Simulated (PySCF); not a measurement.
**C2H7Al: NMR shifts at several levels of theory**

How much do the NMR shifts of C2H7Al (`C[CH2][AlH2]`) depend on the level of theory, and what does each level cost?

Programs: PySCF 2.14.0, with density-fitted response routines of our own. Each step states its level of theory. These are calculated values for one molecule in the gas phase, unless marked as measured. Atoms count from 0, in the outputs and in this text.

**1. The molecule as given**

10 atoms, charge 0, multiplicity 1; geometry from: GFN2-xTB. The atoms were then displaced at random by about 0.01 Å, so the start is not that level's minimum.

Bonds of the start (Å): C0–C1 1.54, C1–Al2 1.98, C0–H3 1.08, C0–H4 1.08, C0–H5 1.06, C1–H6 1.10, C1–H7 1.09, Al2–H8 1.58, Al2–H9 1.55.

**2. Geometry optimisation at PBE0-D3(BJ)/def2-SVP**

Job settings and geometry (Å):

```
{"job": {"xc": "PBE0", "basis": "def2-SVP", "d3": "d3bj", "grid": 1, "shake": 0.01, "kind": "geom"}, "charge": 0, "multiplicity": 1}
C     -1.095120    -0.086180     0.549940
C     -0.260190     0.317350    -0.677770
Al     1.600300    -0.171790    -0.188670
H     -2.137590     0.160080     0.379950
H     -0.787520     0.477080     1.421190
H     -1.018710    -1.120230     0.762590
H     -0.391400     1.387650    -0.895310
H     -0.626780    -0.195940    -1.567380
H      1.875260    -0.822550     1.222460
H      2.892190     0.033600    -1.028050
```

Run with:

```console
$ OMP_NUM_THREADS=1 python probes_run.py task.json out
```

The driver reads the jobs from task.json and runs them one after another.

The log of the run:

```text
step   0  E = -322.47507282  max force = 0.029848
step   1  E = -322.48034276  max force = 0.004725
step   2  E = -322.48095761  max force = 0.004607
step   3  E = -322.48136165  max force = 0.001767
step   4  E = -322.48141492  max force = 0.000782
step   5  E = -322.48142774  max force = 0.000355
optimisation converged
```

Wall time 16 s (1 thread of Arm Neoverse N1, shared host); peak memory 0.34 GiB.

Relaxation path:

| step | energy from step 0 (eV) | largest force component (eV/Å) |
| --- | --- | --- |
| 0 | 0.0000 | 1.5348 |
| 1 | -0.1434 | 0.2430 |
| 2 | -0.1601 | 0.2369 |
| 3 | -0.1711 | 0.0909 |
| 4 | -0.1726 | 0.0402 |
| 5 | -0.1729 | 0.0183 |

Distances of close pairs at the start and the end, largest changes first:

| bond | before (Å) | after (Å) | change (Å) |
| --- | --- | --- | --- |
| C0–H5 | 1.058 | 1.102 | +0.044 |
| Al2–H9 | 1.554 | 1.595 | +0.041 |
| C1–Al2 | 1.985 | 1.965 | -0.020 |
| C0–H4 | 1.082 | 1.102 | +0.020 |
| C0–H3 | 1.085 | 1.103 | +0.018 |
| Al2–H8 | 1.578 | 1.596 | +0.018 |
| C1–H7 | 1.091 | 1.108 | +0.017 |
| C0–C1 | 1.539 | 1.528 | -0.011 |

The end geometry stands in the next job.

| at the end point | value |
| --- | --- |
| point group (found at 0.08 Å tolerance) | Cs |
| rotational constants (GHz, main isotopes) | 26.661, 4.684, 4.189 |
| dipole moment (D) | 0.74 |

**3. Shielding tensors: PBE0/pcSseg-2**

Job settings and geometry (Å):

```
{"job": {"kind": "nmr", "xc": "PBE0", "basis": "pcSseg-2", "pop": false}, "charge": 0, "multiplicity": 1}
C     -1.217279    -0.052658     0.543390
C     -0.190657     0.258176    -0.544721
Al     1.688422    -0.178309    -0.172847
H     -2.243568     0.218422     0.244688
H     -1.000396     0.488674     1.478434
H     -1.230349    -1.124364     0.800522
H     -0.223291     1.331413    -0.816946
H     -0.456715    -0.255783    -1.489402
H      2.124206    -0.854753     1.205124
H      2.799804     0.148379    -1.269418
```

Method: GIAO PBE0/pcSseg-2 NMR shielding, non-relativistic, gas phase.

The log of the run:

```text
coarse grid: 8136 points
cycle   1  E = -322.6064085490  dE = -1.454e-01  |g| = 3.943e-01  |ddm| = 2.049e+00
cycle   2  E = -322.5853382382  dE =  2.107e-02  |g| = 4.813e-01  |ddm| = 6.350e-01
cycle   3  E = -322.6475585243  dE = -6.222e-02  |g| = 3.519e-02  |ddm| = 3.661e-01
cycle   4  E = -322.6478857628  dE = -3.272e-04  |g| = 9.744e-03  |ddm| = 3.647e-02
cycle   5  E = -322.6479017600  dE = -1.600e-05  |g| = 3.751e-03  |ddm| = 7.986e-03
cycle   6  E = -322.6479050619  dE = -3.302e-06  |g| = 6.511e-04  |ddm| = 2.656e-03
final grid: 71912 points
cycle   7  E = -322.6528022118  dE = -4.291e-05  |g| = 5.888e-03  |ddm| = 1.981e-02
cycle   8  E = -322.6527968498  dE =  5.362e-06  |g| = 7.368e-03  |ddm| = 8.313e-03
cycle   9  E = -322.6528110418  dE = -1.419e-05  |g| = 3.553e-04  |ddm| = 4.878e-03
cycle  10  E = -322.6528110632  dE = -2.139e-08  |g| = 1.502e-04  |ddm| = 3.034e-04
cycle  11  E = -322.6528110681  dE = -4.883e-09  |g| = 3.807e-05  |ddm| = 1.030e-04
cycle  12  E = -322.6528110684  dE = -3.307e-10  |g| = 3.279e-06  |ddm| = 2.854e-05
converged SCF energy = -322.6528110684

GIAO shielding tensors (ppm)
atom      isotropic    diamagn.    paramagn.     s11        s22        s33       span
  0 C      172.820     239.100     -66.280    164.803    168.301    185.354     20.551
  1 C      173.962     243.584     -69.622    151.114    184.447    186.325     35.212
  2 Al     262.314     792.933    -530.619    165.287    261.506    360.147    194.860
  3 H       29.875      28.309       1.566     24.946     28.005     36.673     11.727
  4 H       30.115      29.190       0.925     26.187     28.063     36.095      9.908
  5 H       30.099      29.188       0.911     26.166     28.067     36.064      9.897
  6 H       30.786      30.039       0.748     26.292     29.645     36.422     10.129
  7 H       30.822      30.039       0.782     26.314     29.678     36.473     10.159
  8 H       25.825      28.280      -2.455     24.152     24.318     29.004      4.852
  9 H       25.898      28.318      -2.419     23.937     24.170     29.587      5.651
```

It took 20 s on 1 thread of Arm Neoverse N1, shared host; peak memory 0.91 GiB.

The references, computed at this level on geometries of the same kind, shield at (ppm): 1H TMS 31.25, 13C TMS 184.1, 27Al AlH4- 485.2. Their shielding less the atom's gives the shift. The references are single molecules in the gas phase. Shifts against hydride references such as AlH4− lie on their own scale. Atoms listed in one row are averaged.

| atoms | environment | σ (ppm) | δ (ppm) |
| --- | --- | --- | --- |
| C0 | methyl carbon | 172.8 | 11.3 |
| C1 | sp3 CH2 bonded to Al | 174.0 | 10.2 |
| H8, H9 | hydrogen on an aluminium bonded to C | 25.86 | 5.38 |
| H3, H4, H5 | hydrogen on a methyl carbon | 30.03 | 1.22 |
| H6, H7 | hydrogen on an sp3 CH2 bonded to Al | 30.80 | 0.44 |
| Al2 | aluminium bonded to C, 2 H | 262.3 | 222.9 |

**4. NMR shieldings: mPW1PW91/pcSseg-2**

Settings changed since step 3:

```diff
@@ -1,2 +1,2 @@
-{"job": {"kind": "nmr", "xc": "PBE0", "basis": "pcSseg-2", "pop": false}, "charge": 0, "multiplicity": 1}
+{"job": {"kind": "nmr", "xc": "mPW1PW91", "basis": "pcSseg-2", "pop": false}, "charge": 0, "multiplicity": 1}
 C     -1.217279    -0.052658     0.543390
```

Method: GIAO mPW1PW91/pcSseg-2 NMR shielding, non-relativistic, gas phase.

The log of the run:

```text
coarse grid: 8136 points
cycle   1  E = -322.8153923369  dE = -1.467e-01  |g| = 3.958e-01  |ddm| = 2.045e+00
cycle   2  E = -322.7949641547  dE =  2.043e-02  |g| = 4.804e-01  |ddm| = 6.381e-01
cycle   3  E = -322.8569833101  dE = -6.202e-02  |g| = 3.480e-02  |ddm| = 3.663e-01
cycle   4  E = -322.8573083990  dE = -3.251e-04  |g| = 9.861e-03  |ddm| = 3.684e-02
cycle   5  E = -322.8573252728  dE = -1.687e-05  |g| = 3.751e-03  |ddm| = 8.027e-03
cycle   6  E = -322.8573285685  dE = -3.296e-06  |g| = 6.708e-04  |ddm| = 2.698e-03
final grid: 71912 points
cycle   7  E = -322.8616132384  dE = -4.052e-05  |g| = 4.563e-03  |ddm| = 1.833e-02
cycle   8  E = -322.8616103060  dE =  2.932e-06  |g| = 5.612e-03  |ddm| = 6.377e-03
cycle   9  E = -322.8616185105  dE = -8.205e-06  |g| = 2.923e-04  |ddm| = 3.677e-03
cycle  10  E = -322.8616185243  dE = -1.380e-08  |g| = 1.425e-04  |ddm| = 2.663e-04
cycle  11  E = -322.8616185287  dE = -4.372e-09  |g| = 3.409e-05  |ddm| = 9.532e-05
cycle  12  E = -322.8616185290  dE = -2.693e-10  |g| = 2.737e-06  |ddm| = 2.585e-05
converged SCF energy = -322.8616185290

GIAO shielding tensors (ppm)
atom      isotropic    diamagn.    paramagn.     s11        s22        s33       span
  0 C      172.008     239.447     -67.438    164.143    167.487    184.396     20.253
  1 C      173.547     243.646     -70.099    151.017    183.934    185.688     34.671
  2 Al     265.083     793.088    -528.006    169.538    265.729    359.981    190.443
  3 H       29.932      28.332       1.600     25.043     28.060     36.694     11.651
  4 H       30.171      29.227       0.944     26.263     28.128     36.123      9.861
  5 H       30.155      29.226       0.930     26.242     28.132     36.093      9.851
  6 H       30.850      30.055       0.795     26.383     29.694     36.474     10.091
  7 H       30.885      30.056       0.829     26.404     29.727     36.524     10.119
  8 H       25.932      28.387      -2.455     24.266     24.402     29.127      4.861
  9 H       26.003      28.402      -2.399     24.039     24.266     29.704      5.665
```

Run time: 20 s. Hardware: 1 thread of Arm Neoverse N1, shared host; peak memory 0.91 GiB.

Key values: δ C0 11.5, C1 10.0, Al2 219.3, H8 5.33, H3 1.21 ppm (means over like atoms).

**5. NMR shieldings: WP04/pcSseg-2**

Settings changed since step 4:

```diff
@@ -1,2 +1,2 @@
-{"job": {"kind": "nmr", "xc": "mPW1PW91", "basis": "pcSseg-2", "pop": false}, "charge": 0, "multiplicity": 1}
+{"job": {"kind": "nmr", "xc": "WP04", "basis": "pcSseg-2", "pop": false}, "charge": 0, "multiplicity": 1}
 C     -1.217279    -0.052658     0.543390
```

Level: GIAO WP04/pcSseg-2 NMR shielding, non-relativistic, gas phase.

The log of the run:

```text
coarse grid: 8136 points
cycle   1  E = -327.9591727359  dE = -1.688e-01  |g| = 6.186e-01  |ddm| = 2.063e+00
cycle   2  E = -327.8595762677  dE =  9.960e-02  |g| = 8.382e-01  |ddm| = 1.044e+00
cycle   3  E = -328.0572407236  dE = -1.977e-01  |g| = 7.248e-02  |ddm| = 6.873e-01
cycle   4  E = -328.0586396741  dE = -1.399e-03  |g| = 1.803e-02  |ddm| = 7.122e-02
cycle   5  E = -328.0586964697  dE = -5.680e-05  |g| = 1.012e-02  |ddm| = 1.660e-02
cycle   6  E = -328.0587204447  dE = -2.397e-05  |g| = 6.402e-04  |ddm| = 6.349e-03
cycle   7  E = -328.0587205396  dE = -9.485e-08  |g| = 2.386e-04  |ddm| = 9.078e-04
final grid: 71912 points
cycle   8  E = -328.0673365214  dE = -7.163e-05  |g| = 6.469e-03  |ddm| = 2.726e-02
cycle   9  E = -328.0673261422  dE =  1.038e-05  |g| = 8.904e-03  |ddm| = 9.741e-03
cycle  10  E = -328.0673469611  dE = -2.082e-05  |g| = 5.321e-04  |ddm| = 6.028e-03
cycle  11  E = -328.0673470095  dE = -4.844e-08  |g| = 2.654e-04  |ddm| = 5.018e-04
cycle  12  E = -328.0673470239  dE = -1.444e-08  |g| = 7.581e-05  |ddm| = 1.820e-04
cycle  13  E = -328.0673470253  dE = -1.377e-09  |g| = 6.524e-06  |ddm| = 5.685e-05
cycle  14  E = -328.0673470253  dE = -7.446e-12  |g| = 8.454e-07  |ddm| = 5.379e-06
converged SCF energy = -328.0673470253

GIAO shielding tensors (ppm)
atom      isotropic    diamagn.    paramagn.     s11        s22        s33       span
  0 C      158.306     239.219     -80.912    150.768    153.200    170.952     20.184
  1 C      163.321     243.518     -80.197    144.177    170.984    174.803     30.626
  2 Al     297.481     794.859    -497.378    222.329    308.121    361.992    139.662
  3 H       30.303      28.833       1.471     25.892     28.458     36.561     10.668
  4 H       30.582      29.890       0.692     26.994     28.650     36.102      9.108
  5 H       30.567      29.889       0.679     26.973     28.655     36.074      9.101
  6 H       31.326      30.567       0.759     27.274     30.141     36.564      9.290
  7 H       31.352      30.568       0.784     27.292     30.167     36.598      9.306
  8 H       27.295      29.556      -2.261     25.524     25.727     30.633      5.109
  9 H       27.363      29.368      -2.004     25.446     25.472     31.172      5.726
```

Run time: 21 s. Hardware: 1 thread of Arm Neoverse N1, shared host; peak memory 0.91 GiB.

In short: δ C0 13.8, C1 8.8, Al2 181.3, H8 4.28, H3 1.13 ppm (means over like atoms).

**6. Shielding tensors: B97-2/pcSseg-2**

Settings changed since step 5:

```diff
@@ -1,2 +1,2 @@
-{"job": {"kind": "nmr", "xc": "WP04", "basis": "pcSseg-2", "pop": false}, "charge": 0, "multiplicity": 1}
+{"job": {"kind": "nmr", "xc": "B97-2", "basis": "pcSseg-2", "pop": false}, "charge": 0, "multiplicity": 1}
 C     -1.217279    -0.052658     0.543390
```

Method: GIAO B97-2/pcSseg-2 NMR shielding, non-relativistic, gas phase.

The log of the run:

```text
coarse grid: 8136 points
cycle   1  E = -322.8059748918  dE = -1.548e-01  |g| = 4.020e-01  |ddm| = 2.062e+00
cycle   2  E = -322.7806471899  dE =  2.533e-02  |g| = 5.037e-01  |ddm| = 6.726e-01
cycle   3  E = -322.8499834570  dE = -6.934e-02  |g| = 3.642e-02  |ddm| = 3.936e-01
cycle   4  E = -322.8503635307  dE = -3.801e-04  |g| = 1.004e-02  |ddm| = 4.080e-02
cycle   5  E = -322.8503822299  dE = -1.870e-05  |g| = 4.061e-03  |ddm| = 8.699e-03
cycle   6  E = -322.8503861131  dE = -3.883e-06  |g| = 7.211e-04  |ddm| = 2.930e-03
final grid: 71912 points
cycle   7  E = -322.8534704297  dE = -5.356e-05  |g| = 4.696e-03  |ddm| = 2.663e-02
cycle   8  E = -322.8534707020  dE = -2.723e-07  |g| = 3.185e-03  |ddm| = 3.529e-03
cycle   9  E = -322.8534722138  dE = -1.512e-06  |g| = 8.618e-04  |ddm| = 2.114e-03
cycle  10  E = -322.8534724004  dE = -1.867e-07  |g| = 1.000e-04  |ddm| = 5.835e-04
cycle  11  E = -322.8534724020  dE = -1.569e-09  |g| = 4.837e-05  |ddm| = 9.361e-05
cycle  12  E = -322.8534724026  dE = -5.816e-10  |g| = 4.737e-06  |ddm| = 3.392e-05
converged SCF energy = -322.8534724026

GIAO shielding tensors (ppm)
atom      isotropic    diamagn.    paramagn.     s11        s22        s33       span
  0 C      171.348     239.571     -68.223    163.413    166.687    183.944     20.531
  1 C      173.717     243.841     -70.124    151.816    184.170    185.167     33.351
  2 Al     281.963     793.162    -511.199    191.006    285.180    369.704    178.698
  3 H       29.974      28.318       1.655     25.142     28.118     36.661     11.518
  4 H       30.231      29.324       0.907     26.376     28.213     36.105      9.729
  5 H       30.216      29.323       0.893     26.355     28.218     36.075      9.719
  6 H       30.929      30.153       0.776     26.522     29.781     36.483      9.960
  7 H       30.963      30.153       0.809     26.543     29.813     36.531      9.988
  8 H       26.118      28.601      -2.484     24.453     24.572     29.329      4.876
  9 H       26.190      28.593      -2.403     24.226     24.436     29.909      5.683
```

It took 20 s on 1 thread of Arm Neoverse N1, shared host; peak memory 0.91 GiB.

In short: δ C0 12.1, C1 9.7, Al2 210.4, H8 5.20, H3 1.22 ppm (means over like atoms).

**7. NMR shieldings: BHandHLYP/pcSseg-2**

Settings changed since step 6:

```diff
@@ -1,2 +1,2 @@
-{"job": {"kind": "nmr", "xc": "B97-2", "basis": "pcSseg-2", "pop": false}, "charge": 0, "multiplicity": 1}
+{"job": {"kind": "nmr", "xc": "BHandHLYP", "basis": "pcSseg-2", "pop": false}, "charge": 0, "multiplicity": 1}
 C     -1.217279    -0.052658     0.543390
```

Method: GIAO BHandHLYP/pcSseg-2 NMR shielding, non-relativistic, gas phase.

The log of the run:

```text
coarse grid: 8136 points
cycle   1  E = -322.7891334833  dE = -1.273e-01  |g| = 3.045e-01  |ddm| = 2.011e+00
cycle   2  E = -322.7993757646  dE = -1.024e-02  |g| = 2.470e-01  |ddm| = 4.437e-01
cycle   3  E = -322.8149844746  dE = -1.561e-02  |g| = 3.347e-02  |ddm| = 1.821e-01
cycle   4  E = -322.8153064268  dE = -3.220e-04  |g| = 6.694e-03  |ddm| = 3.861e-02
cycle   5  E = -322.8153138059  dE = -7.379e-06  |g| = 1.385e-03  |ddm| = 5.448e-03
final grid: 71912 points
cycle   6  E = -322.8202115682  dE = -1.830e-05  |g| = 2.392e-03  |ddm| = 1.568e-02
cycle   7  E = -322.8202117057  dE = -1.375e-07  |g| = 2.211e-03  |ddm| = 3.061e-03
cycle   8  E = -322.8202129550  dE = -1.249e-06  |g| = 1.109e-04  |ddm| = 1.491e-03
cycle   9  E = -322.8202129583  dE = -3.303e-09  |g| = 2.252e-05  |ddm| = 1.310e-04
cycle  10  E = -322.8202129584  dE = -1.137e-10  |g| = 3.258e-06  |ddm| = 2.353e-05
converged SCF energy = -322.8202129584

GIAO shielding tensors (ppm)
atom      isotropic    diamagn.    paramagn.     s11        s22        s33       span
  0 C      172.658     236.318     -63.660    165.584    168.071    184.320     18.736
  1 C      175.229     242.190     -66.961    153.262    185.603    186.822     33.560
  2 Al     278.122     791.985    -513.863    189.202    281.889    363.276    174.074
  3 H       30.056      28.564       1.493     25.178     28.186     36.805     11.627
  4 H       30.338      29.289       1.049     26.421     28.259     36.333      9.912
  5 H       30.322      29.287       1.035     26.401     28.263     36.302      9.902
  6 H       31.116      30.330       0.786     26.648     29.913     36.787     10.139
  7 H       31.148      30.330       0.818     26.668     29.946     36.831     10.163
  8 H       26.330      28.392      -2.061     24.627     24.732     29.632      5.006
  9 H       26.421      28.484      -2.063     24.491     24.534     30.237      5.746
```

It took 19 s on 1 thread of Arm Neoverse N1, shared host; peak memory 0.91 GiB.

In short: δ C0 11.6, C1 9.0, Al2 210.0, H8 5.07, H3 1.21 ppm (means over like atoms).

**8. Shielding tensors: CAM-B3LYP/pcSseg-2**

Settings changed since step 7:

```diff
@@ -1,2 +1,2 @@
-{"job": {"kind": "nmr", "xc": "BHandHLYP", "basis": "pcSseg-2", "pop": false}, "charge": 0, "multiplicity": 1}
+{"job": {"kind": "nmr", "xc": "CAM-B3LYP", "basis": "pcSseg-2", "pop": false}, "charge": 0, "multiplicity": 1}
 C     -1.217279    -0.052658     0.543390
```

Level: GIAO CAM-B3LYP/pcSseg-2 NMR shielding, non-relativistic, gas phase.

The log of the run:

```text
coarse grid: 8136 points
cycle   1  E = -322.7944297221  dE = -1.253e-01  |g| = 3.266e-01  |ddm| = 2.007e+00
cycle   2  E = -322.8010292571  dE = -6.600e-03  |g| = 2.979e-01  |ddm| = 4.682e-01
cycle   3  E = -322.8230883743  dE = -2.206e-02  |g| = 2.803e-02  |ddm| = 2.031e-01
cycle   4  E = -322.8233269620  dE = -2.386e-04  |g| = 8.275e-03  |ddm| = 3.919e-02
cycle   5  E = -322.8233386154  dE = -1.165e-05  |g| = 1.763e-03  |ddm| = 7.478e-03
cycle   6  E = -322.8233393700  dE = -7.547e-07  |g| = 6.576e-04  |ddm| = 2.355e-03
final grid: 71912 points
cycle   7  E = -322.8303488219  dE = -3.060e-05  |g| = 3.080e-03  |ddm| = 1.528e-02
cycle   8  E = -322.8303489761  dE = -1.542e-07  |g| = 2.885e-03  |ddm| = 3.488e-03
cycle   9  E = -322.8303510355  dE = -2.059e-06  |g| = 1.623e-04  |ddm| = 1.795e-03
cycle  10  E = -322.8303510408  dE = -5.335e-09  |g| = 8.126e-05  |ddm| = 1.812e-04
cycle  11  E = -322.8303510423  dE = -1.457e-09  |g| = 1.276e-05  |ddm| = 5.055e-05
cycle  12  E = -322.8303510423  dE = -4.633e-11  |g| = 2.042e-06  |ddm| = 1.514e-05
converged SCF energy = -322.8303510423

GIAO shielding tensors (ppm)
atom      isotropic    diamagn.    paramagn.     s11        s22        s33       span
  0 C      171.742     235.841     -64.099    164.072    167.179    183.975     19.903
  1 C      172.361     241.544     -69.182    148.903    183.151    185.029     36.126
  2 Al     247.800     792.374    -544.575    147.235    244.903    351.261    204.025
  3 H       29.946      28.631       1.315     25.085     28.147     36.606     11.521
  4 H       30.194      29.137       1.057     26.323     28.156     36.102      9.779
  5 H       30.178      29.134       1.043     26.303     28.158     36.071      9.768
  6 H       30.912      30.150       0.762     26.469     29.846     36.422      9.953
  7 H       30.947      30.150       0.797     26.490     29.880     36.472      9.982
  8 H       26.006      28.135      -2.130     24.410     24.454     29.153      4.743
  9 H       26.096      28.279      -2.183     24.204     24.332     29.752      5.548
```

Wall time 28 s (1 thread of Arm Neoverse N1, shared host); peak memory 0.96 GiB.

Key values: δ C0 10.8, C1 10.2, Al2 230.5, H8 5.29, H3 1.23 ppm (means over like atoms).

**9. NMR shieldings: wB97X-D/pcSseg-2**

Settings changed since step 8:

```diff
@@ -1,2 +1,2 @@
-{"job": {"kind": "nmr", "xc": "CAM-B3LYP", "basis": "pcSseg-2", "pop": false}, "charge": 0, "multiplicity": 1}
+{"job": {"kind": "nmr", "xc": "wB97X-D", "basis": "pcSseg-2", "pop": false}, "charge": 0, "multiplicity": 1}
 C     -1.217279    -0.052658     0.543390
```

Method: GIAO wB97X-D/pcSseg-2 NMR shielding, non-relativistic, gas phase.

The log of the run:

```text
coarse grid: 8136 points
cycle   1  E = -322.8144072960  dE = -1.205e-01  |g| = 2.941e-01  |ddm| = 2.002e+00
cycle   2  E = -322.8271813235  dE = -1.277e-02  |g| = 2.201e-01  |ddm| = 3.826e-01
cycle   3  E = -322.8388992497  dE = -1.172e-02  |g| = 2.788e-02  |ddm| = 1.466e-01
cycle   4  E = -322.8391824370  dE = -2.832e-04  |g| = 7.114e-03  |ddm| = 4.680e-02
cycle   5  E = -322.8391941343  dE = -1.170e-05  |g| = 1.745e-03  |ddm| = 9.172e-03
cycle   6  E = -322.8391952824  dE = -1.148e-06  |g| = 4.432e-04  |ddm| = 4.053e-03
final grid: 71912 points
cycle   7  E = -322.8460264778  dE = -1.470e-04  |g| = 4.813e-03  |ddm| = 3.761e-02
cycle   8  E = -322.8460291230  dE = -2.645e-06  |g| = 3.849e-03  |ddm| = 7.149e-03
cycle   9  E = -322.8460326353  dE = -3.512e-06  |g| = 3.523e-04  |ddm| = 2.356e-03
cycle  10  E = -322.8460326874  dE = -5.206e-08  |g| = 1.073e-04  |ddm| = 7.407e-04
cycle  11  E = -322.8460326910  dE = -3.593e-09  |g| = 3.878e-05  |ddm| = 1.562e-04
cycle  12  E = -322.8460326916  dE = -6.524e-10  |g| = 1.168e-05  |ddm| = 7.881e-05
converged SCF energy = -322.8460326916

GIAO shielding tensors (ppm)
atom      isotropic    diamagn.    paramagn.     s11        s22        s33       span
  0 C      173.195     238.977     -65.782    165.756    168.793    185.035     19.280
  1 C      175.472     243.657     -68.185    153.171    185.261    187.985     34.814
  2 Al     267.593     792.852    -525.259    173.201    267.891    361.686    188.485
  3 H       30.030      28.433       1.597     25.152     28.148     36.789     11.637
  4 H       30.247      29.298       0.949     26.308     28.178     36.256      9.948
  5 H       30.229      29.297       0.932     26.285     28.180     36.222      9.937
  6 H       30.962      30.244       0.718     26.454     29.770     36.661     10.207
  7 H       30.997      30.246       0.752     26.476     29.803     36.713     10.237
  8 H       26.050      28.347      -2.297     24.449     24.454     29.247      4.798
  9 H       26.141      28.411      -2.270     24.235     24.350     29.837      5.602
```

Wall time 26 s (1 thread of Arm Neoverse N1, shared host); peak memory 0.9 GiB.

Key values: δ C0 11.2, C1 8.9, Al2 219.3, H8 5.26, H3 1.19 ppm (means over like atoms).

[end of part 1 of 2]
